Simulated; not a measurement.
Relaxation of C₃H₄O (8 atoms, charge 0, multiplicity 1), to a largest force component of 0.02 eV/Å in at most 40 steps.

These are results of RKS BHLYP/def2-SVP, not measurements.

```xyz
8
Properties=species:S:1:pos:R:3:forces:R:3
C 0.318 1.548 -1.272 -1.57 7.42 -3.63
C 0.482 0.528 -0.770 1.49 -6.68 2.95
O 0.706 -0.647 -0.221 1.30 1.66 -1.49
C -0.151 -0.933 0.790 -3.27 -0.76 1.13
H 0.085 2.527 -1.763 0.52 -1.72 0.87
H -0.200 -0.180 1.593 0.39 -0.06 -0.22
H 0.046 -1.915 1.232 0.39 0.18 -0.22
H -1.193 -0.986 0.356 0.74 -0.04 0.61
```

Problem. Where does it end, and by what steps?

Solution. The run converged. After 5 steps the energy has fallen by 0.378 eV; H8 moved furthest, 0.09 Å.

```tsv
step	energy less start (eV)	largest force component (eV/Å)	accepted
0	0.0000	7.424	yes
1	-0.3386	1.199	yes
2	-0.3722	0.385	yes
3	-0.3768	0.109	yes
4	-0.3781	0.032	yes
5	-0.3783	0.005	yes
```

```xyz
8
Properties=species:S:1:pos:R:3
C 0.304 1.599 -1.320
C 0.485 0.546 -0.777
O 0.694 -0.588 -0.202
C -0.218 -0.958 0.819
H 0.153 2.532 -1.811
H -0.203 -0.225 1.629
H 0.108 -1.927 1.190
H -1.231 -1.036 0.416
```

Whether the end is a true minimum wasn't checked by a vibrational analysis.

The run took 7.9 s on 1 thread of Arm Neoverse V2 (shared host), peak memory 0.12 GiB.
